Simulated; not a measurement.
**Molecular dynamics of C3H5NS**

Input:

```yaml
crystal:
  periodic: [false, false, false]
  atoms:
    - { symbol: "N", position_ang: [-1.64958, 0.179714, 0.198999] }
    - { symbol: C, position_ang: [-0.286451, 0.032385, 0.179305] }
    - { symbol: C, position_ang: [0.496363, -1.060032, 0.590991] }
    - { symbol: S, position_ang: [2.00512, -0.294199, 0.225336] }
    - { symbol: C, position_ang: [0.689699, 0.943099, -0.274385] }
    - { symbol: H, position_ang: [-2.191126, -0.66652, 0.072473] }
    - { symbol: H, position_ang: [-2.009767, 0.961253, -0.333203] }
    - { symbol: H, position_ang: [0.321609, -2.134773, 0.633729] }
    - { symbol: H, position_ang: [0.849969, 2.007687, -0.100943] }
    - { symbol: H, position_ang: [1.857365, -0.019716, -1.189502] }
magnetization:
  spin_polarized: true
basis:
  gaussian: { orbitals: def2-SVP }
hamiltonian:
  xc: pbe0
md:
  timestep: 0.5
  n_steps: 200
  ensemble: nve
  temperature: 300.0
  initial_velocities: maxwell_boltzmann
  seed: 7841
```

Run as:

```bash
$ dft run input.yaml --threads 2 --pin off --max-ram 3072MiB --backend cpu --events-out ev --progress --plain --runs-dir out
```

It starts at the highest image of a converged band. Of that band: The profile has 2 maxima (images 1, 4) with wells between them (image 2): this band takes more than one step, which may be the mechanism or a detour left from its start path. Neighbouring images differ by up to 1.9 eV, so the band resolves the path poorly. A vibrational analysis at the climbing image gives one clearly imaginary mode, 961i cm⁻¹: a first-order saddle point.

Output, in part (one step line in 4, the closing report, with atoms numbered from 0):

```
md step     0: t =     0.00 fs  T =   300.0 K  F+E_penalty+E_count = -15497.63869180 eV  E_kin = 0.310224 eV  conserved = -15497.32846780 eV  (33 SCF iters)
md step     4: t =     2.00 fs  T =   236.4 K  F+E_penalty+E_count = -15497.57151223 eV  E_kin = 0.244477 eV  conserved = -15497.32703512 eV  (30 SCF iters)
md step     8: t =     4.00 fs  T =   230.7 K  F+E_penalty+E_count = -15497.56644031 eV  E_kin = 0.238603 eV  conserved = -15497.32783759 eV  (37 SCF iters)
md step    12: t =     6.00 fs  T =   189.4 K  F+E_penalty+E_count = -15497.52358416 eV  E_kin = 0.195903 eV  conserved = -15497.32768158 eV  (30 SCF iters)
md step    16: t =     8.00 fs  T =   141.8 K  F+E_penalty+E_count = -15497.47376693 eV  E_kin = 0.146681 eV  conserved = -15497.32708588 eV  (29 SCF iters)
md step    20: t =    10.00 fs  T =   162.6 K  F+E_penalty+E_count = -15497.49633377 eV  E_kin = 0.168150 eV  conserved = -15497.32818356 eV  (34 SCF iters)
md step    24: t =    12.00 fs  T =   106.7 K  F+E_penalty+E_count = -15497.43750808 eV  E_kin = 0.110385 eV  conserved = -15497.32712290 eV  (30 SCF iters)
md step    28: t =    14.00 fs  T =   109.5 K  F+E_penalty+E_count = -15497.44092474 eV  E_kin = 0.113221 eV  conserved = -15497.32770415 eV  (30 SCF iters)
md step    32: t =    16.00 fs  T =    96.2 K  F+E_penalty+E_count = -15497.42706401 eV  E_kin = 0.099439 eV  conserved = -15497.32762474 eV  (30 SCF iters)
md step    36: t =    18.00 fs  T =    80.1 K  F+E_penalty+E_count = -15497.41018468 eV  E_kin = 0.082861 eV  conserved = -15497.32732360 eV  (30 SCF iters)
md step    40: t =    20.00 fs  T =    99.2 K  F+E_penalty+E_count = -15497.43031871 eV  E_kin = 0.102536 eV  conserved = -15497.32778311 eV  (31 SCF iters)
md step    44: t =    22.00 fs  T =    93.8 K  F+E_penalty+E_count = -15497.42453785 eV  E_kin = 0.097012 eV  conserved = -15497.32752593 eV  (31 SCF iters)
md step    48: t =    24.00 fs  T =    99.2 K  F+E_penalty+E_count = -15497.42998333 eV  E_kin = 0.102630 eV  conserved = -15497.32735323 eV  (30 SCF iters)
md step    52: t =    26.00 fs  T =   141.5 K  F+E_penalty+E_count = -15497.47398976 eV  E_kin = 0.146354 eV  conserved = -15497.32763552 eV  (32 SCF iters)
md step    56: t =    28.00 fs  T =   187.4 K  F+E_penalty+E_count = -15497.52114725 eV  E_kin = 0.193776 eV  conserved = -15497.32737126 eV  (36 SCF iters)
md step    60: t =    30.00 fs  T =   280.1 K  F+E_penalty+E_count = -15497.61712170 eV  E_kin = 0.289613 eV  conserved = -15497.32750861 eV  (35 SCF iters)
md step    64: t =    32.00 fs  T =   384.4 K  F+E_penalty+E_count = -15497.72555283 eV  E_kin = 0.397532 eV  conserved = -15497.32802036 eV  (35 SCF iters)
md step    68: t =    34.00 fs  T =   425.1 K  F+E_penalty+E_count = -15497.76679721 eV  E_kin = 0.439539 eV  conserved = -15497.32725848 eV  (35 SCF iters)
md step    72: t =    36.00 fs  T =   502.0 K  F+E_penalty+E_count = -15497.84743111 eV  E_kin = 0.519146 eV  conserved = -15497.32828466 eV  (35 SCF iters)
md step    76: t =    38.00 fs  T =   471.3 K  F+E_penalty+E_count = -15497.81476870 eV  E_kin = 0.487325 eV  conserved = -15497.32744392 eV  (34 SCF iters)
md step    80: t =    40.00 fs  T =   465.0 K  F+E_penalty+E_count = -15497.80865510 eV  E_kin = 0.480881 eV  conserved = -15497.32777395 eV  (35 SCF iters)
md step    84: t =    42.00 fs  T =   443.8 K  F+E_penalty+E_count = -15497.78692841 eV  E_kin = 0.458899 eV  conserved = -15497.32802934 eV  (35 SCF iters)
md step    88: t =    44.00 fs  T =   362.3 K  F+E_penalty+E_count = -15497.70166566 eV  E_kin = 0.374612 eV  conserved = -15497.32705370 eV  (28 SCF iters)
md step    92: t =    46.00 fs  T =   368.0 K  F+E_penalty+E_count = -15497.70885649 eV  E_kin = 0.380548 eV  conserved = -15497.32830806 eV  (35 SCF iters)
md step    96: t =    48.00 fs  T =   285.8 K  F+E_penalty+E_count = -15497.62258154 eV  E_kin = 0.295524 eV  conserved = -15497.32705744 eV  (29 SCF iters)
md step   100: t =    50.00 fs  T =   290.1 K  F+E_penalty+E_count = -15497.62772519 eV  E_kin = 0.299957 eV  conserved = -15497.32776865 eV  (34 SCF iters)
md step   104: t =    52.00 fs  T =   303.6 K  F+E_penalty+E_count = -15497.64163265 eV  E_kin = 0.313932 eV  conserved = -15497.32770051 eV  (34 SCF iters)
md step   108: t =    54.00 fs  T =   309.4 K  F+E_penalty+E_count = -15497.64732734 eV  E_kin = 0.319973 eV  conserved = -15497.32735457 eV  (34 SCF iters)
md step   112: t =    56.00 fs  T =   356.4 K  F+E_penalty+E_count = -15497.69666676 eV  E_kin = 0.368517 eV  conserved = -15497.32815000 eV  (33 SCF iters)
md step   116: t =    58.00 fs  T =   323.6 K  F+E_penalty+E_count = -15497.66215981 eV  E_kin = 0.334587 eV  conserved = -15497.32757236 eV  (35 SCF iters)
md step   120: t =    60.00 fs  T =   295.9 K  F+E_penalty+E_count = -15497.63366473 eV  E_kin = 0.305981 eV  conserved = -15497.32768384 eV  (34 SCF iters)
md step   124: t =    62.00 fs  T =   273.3 K  F+E_penalty+E_count = -15497.61013892 eV  E_kin = 0.282605 eV  conserved = -15497.32753427 eV  (33 SCF iters)
md step   128: t =    64.00 fs  T =   275.1 K  F+E_penalty+E_count = -15497.61196170 eV  E_kin = 0.284434 eV  conserved = -15497.32752763 eV  (35 SCF iters)
md step   132: t =    66.00 fs  T =   311.4 K  F+E_penalty+E_count = -15497.64941792 eV  E_kin = 0.321965 eV  conserved = -15497.32745297 eV  (34 SCF iters)
md step   136: t =    68.00 fs  T =   361.2 K  F+E_penalty+E_count = -15497.70166468 eV  E_kin = 0.373465 eV  conserved = -15497.32820015 eV  (35 SCF iters)
md step   140: t =    70.00 fs  T =   337.3 K  F+E_penalty+E_count = -15497.67606448 eV  E_kin = 0.348758 eV  conserved = -15497.32730686 eV  (36 SCF iters)
md step   144: t =    72.00 fs  T =   350.3 K  F+E_penalty+E_count = -15497.69021003 eV  E_kin = 0.362262 eV  conserved = -15497.32794845 eV  (34 SCF iters)
md step   148: t =    74.00 fs  T =   315.6 K  F+E_penalty+E_count = -15497.65405608 eV  E_kin = 0.326387 eV  conserved = -15497.32766874 eV  (37 SCF iters)
md step   152: t =    76.00 fs  T =   283.7 K  F+E_penalty+E_count = -15497.62057489 eV  E_kin = 0.293328 eV  conserved = -15497.32724689 eV  (31 SCF iters)
md step   156: t =    78.00 fs  T =   294.7 K  F+E_penalty+E_count = -15497.63297984 eV  E_kin = 0.304721 eV  conserved = -15497.32825849 eV  (37 SCF iters)
md step   160: t =    80.00 fs  T =   230.7 K  F+E_penalty+E_count = -15497.56538825 eV  E_kin = 0.238522 eV  conserved = -15497.32686652 eV  (30 SCF iters)
md step   164: t =    82.00 fs  T =   277.5 K  F+E_penalty+E_count = -15497.61510340 eV  E_kin = 0.286950 eV  conserved = -15497.32815343 eV  (33 SCF iters)
md step   168: t =    84.00 fs  T =   264.4 K  F+E_penalty+E_count = -15497.60065149 eV  E_kin = 0.273366 eV  conserved = -15497.32728591 eV  (35 SCF iters)
md step   172: t =    86.00 fs  T =   308.4 K  F+E_penalty+E_count = -15497.64639021 eV  E_kin = 0.318950 eV  conserved = -15497.32744035 eV  (37 SCF iters)
md step   176: t =    88.00 fs  T =   386.0 K  F+E_penalty+E_count = -15497.72733477 eV  E_kin = 0.399138 eV  conserved = -15497.32819639 eV  (36 SCF iters)
md step   180: t =    90.00 fs  T =   377.7 K  F+E_penalty+E_count = -15497.71771551 eV  E_kin = 0.390602 eV  conserved = -15497.32711361 eV  (35 SCF iters)
md step   184: t =    92.00 fs  T =   422.6 K  F+E_penalty+E_count = -15497.76536215 eV  E_kin = 0.436988 eV  conserved = -15497.32837454 eV  (36 SCF iters)
md step   188: t =    94.00 fs  T =   361.4 K  F+E_penalty+E_count = -15497.70097942 eV  E_kin = 0.373724 eV  conserved = -15497.32725565 eV  (35 SCF iters)
md step   192: t =    96.00 fs  T =   341.0 K  F+E_penalty+E_count = -15497.68028090 eV  E_kin = 0.352609 eV  conserved = -15497.32767229 eV  (34 SCF iters)
md step   196: t =    98.00 fs  T =   330.2 K  F+E_penalty+E_count = -15497.66931836 eV  E_kin = 0.341487 eV  conserved = -15497.32783129 eV  (35 SCF iters)
md step   200: t =   100.00 fs  T =   290.1 K  F+E_penalty+E_count = -15497.62742134 eV  E_kin = 0.300021 eV  conserved = -15497.32739988 eV  (33 SCF iters)
Total energy: -15497.62744383 eV, -569.5273038917 hartree
Atom 0 at    -1.631686     0.237936     0.165732 Å, force    -0.469078    -0.069302     0.848442 eV/Å
Atom 1 at    -0.303202    -0.082846     0.146945 Å, force     0.923403     1.106405    -0.411108 eV/Å
Atom 2 at     0.474290    -1.175284     0.469940 Å, force     0.258717     0.396339     0.462305 eV/Å
Atom 3 at     1.985379    -0.194638     0.248379 Å, force    -0.693885    -1.611077    -0.536054 eV/Å
Atom 4 at     0.705276     0.878838    -0.309342 Å, force    -0.887622    -0.489134    -0.062551 eV/Å
Atom 5 at    -2.215511    -0.302659     0.826295 Å, force     0.464216     0.454320    -0.584042 eV/Å
Atom 6 at    -1.747449     1.259174     0.282866 Å, force    -0.170829    -0.858671    -0.215348 eV/Å
Atom 7 at     0.403292    -2.230814     0.642594 Å, force    -0.105117    -0.570677     0.099327 eV/Å
Atom 8 at     0.749235     1.800001     0.229127 Å, force     0.093385     1.318144     0.290334 eV/Å
Atom 9 at     2.294735    -0.841313    -0.924415 Å, force     0.586810     0.323653     0.108696 eV/Å
Dipole moment:    -0.007841    -0.125334     0.375658 e Å
```

All steps were run. The conserved energy stayed within 0.17 meV per atom of its start (net change 0.11 meV per atom), so the integration is sound. A run of 0.1 ps of so small a system gives no equilibrium averages. The orbitals stay closed-shell, which can raise the energy where a bond breaks towards radicals; this wasn't checked here.

Between its relaxed ends the band would form S4–H10 and break C5–H10. These pairs go: S4–H10 1.45 → 1.37 Å, C5–H10 1.77 → 2.42 Å. In the last frame they stand as after the step (other bonds may differ from the relaxed reactants and products). It ends as one piece, C3H5NS. Pairs count as bonded within 1.25 times the sum of covalent radii (0.12 Å more for H–H).

Last frame:

```xyz
10
Properties=species:S:1:pos:R:3
N -1.632 0.238 0.166
C -0.303 -0.083 0.147
C 0.474 -1.175 0.470
S 1.985 -0.195 0.248
C 0.705 0.879 -0.309
H -2.216 -0.303 0.826
H -1.747 1.259 0.283
H 0.403 -2.231 0.643
H 0.749 1.800 0.229
H 2.295 -0.841 -0.924
```

The run took 6.5 min on 2 threads of Intel(R) Xeon(R) 6975P-C (Granite Rapids), on a shared host, peak memory 0.32 GiB.
